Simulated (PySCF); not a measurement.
# wB97X-V/STO-3G run of BH3O (BH2(OH))

What is the vertical singlet–triplet gap of BH3O (BH2(OH)) at wB97X-V/STO-3G? The job is set up through a Python script.

Program for the calculation: PySCF 2.14.0.

8 further runs of the same task are left out: 8 set aside as unsound or not needed.

### 1 The system as given

BH3O has 5 atoms, charge 0, and is taken as a singlet. As SMILES, `[H]B([H])O`. Geometry: relaxed at GFN2-xTB.

Bond lengths: B1–O4 1.325 Å, B1–H2 1.172 Å, B1–H3 1.182 Å, O4–H5 0.958 Å. Angles: B1–O4–H5 117.9°, H2–B1–O4 115.8°, H3–B1–O4 122.8°, H2–B1–H3 121.4°.

### 2 A single-point energy at wB97X-V/STO-3G

Contents of job.py:

```python
from pyscf import gto, dft

molecule = gto.M(
    atom='''
B      0.270970     0.302480    -0.108500
H      1.403550     0.390040    -0.395610
H     -0.432910     1.251360    -0.080700
O     -0.159420    -0.918700     0.174490
H     -1.082200    -1.025180     0.410320
''',
    verbose=4,
    max_memory=1860,
    basis='sto-3g',
    charge=0,
)

myscf = dft.RKS(molecule, xc='wb97x-v')
myscf.grids.level = 5
myscf.conv_tol = 1e-10
myscf.nlcgrids.level = 1
myscf.kernel()
if not myscf.converged:
    myscf = myscf.newton().run(myscf.mo_coeff, myscf.mo_occ)

e_final = myscf.e_tot
print('E = %.10f Eh' % e_final)
```

Started as:

```sh
$ OMP_NUM_THREADS=1 python job.py
```

The log of the run:

```text
PySCF version 2.14.0

[... 82 lines left out ...]
converged SCF energy = -100.511715295307
E = -100.5117152953 Eh
```

It took 11 s on 1 thread of Arm Neoverse V2, shared host; peak memory 0.17 GiB.

### 3 The triplet at the same level

Contents of run.py:

```python
from pyscf import gto, dft

mol = gto.M(
    atom='''
B      0.512059     0.571604    -0.205035
H      2.652325     0.737069    -0.747595
H     -0.818081     2.364728    -0.152501
O     -0.301260    -1.736091     0.329738
H     -2.045062    -1.937309     0.775392
''',
    spin=2,
    unit='bohr',
    verbose=4,
    max_memory=1860,
    basis='sto-3g',
)

myscf = dft.UKS(mol)
myscf.xc = 'wb97x-v'
myscf.grids.level = 5
myscf.nlcgrids.level = 1
myscf.conv_tol = 1e-10
myscf.kernel()
if not myscf.converged:
    myscf = myscf.newton().run(myscf.mo_coeff, myscf.mo_occ)

e_final = myscf.e_tot
print('E(%s) = %.9f' % ('WB97X-V', e_final))
```

Started as:

```sh
$ OMP_NUM_THREADS=1 python run.py
```

The log of the run:

```text
PySCF version 2.14.0

[... 65 lines left out ...]
WARN: HOMO 0.0998908481142899 >= LUMO -0.31120782884796
[... 5 lines left out ...]
WARN: HOMO 0.000767591389938871 >= LUMO -0.0203925814785604
[... 5 lines left out ...]
WARN: HOMO -0.0421208800545794 >= LUMO -0.0578461772381187
[... 50 lines left out ...]
converged SCF energy = -100.238964309068  <S^2> = 2.0013859  2S+1 = 3.0009238
E(WB97X-V) = -100.238964309
```

Wall time 17 s (1 thread of Arm Neoverse V2, shared host); peak memory 0.18 GiB.

### 4 Summary of results

Level: wB97X-V/STO-3G.

| quantity | value |
| --- | --- |
| singlet: total energy | -100.51172 Eh |
| singlet: dipole moment | 1.90 D |
| singlet: HOMO energy | -8.91 eV |
| singlet: LUMO energy | 6.17 eV |
| singlet: HOMO–LUMO gap | 15.08 eV |
| triplet: total energy | -100.23896 Eh |
| triplet: dipole moment | 2.35 D |
| triplet: HOMO energy (highest over α and β) | -1.53 eV |
| triplet: LUMO energy (lowest over α and β) | -1.44 eV |
| triplet: ⟨S²⟩ | 2.001 |
| vertical energy of the triplet above the singlet | 7.422 eV |

At this shape the triplet lies 7.42 eV (716 kJ/mol) above the singlet. In a minimal basis such a difference can be off by several eV, whatever the method. Mulliken charges (singlet) run from -0.28 on O4 to +0.24 on H5.
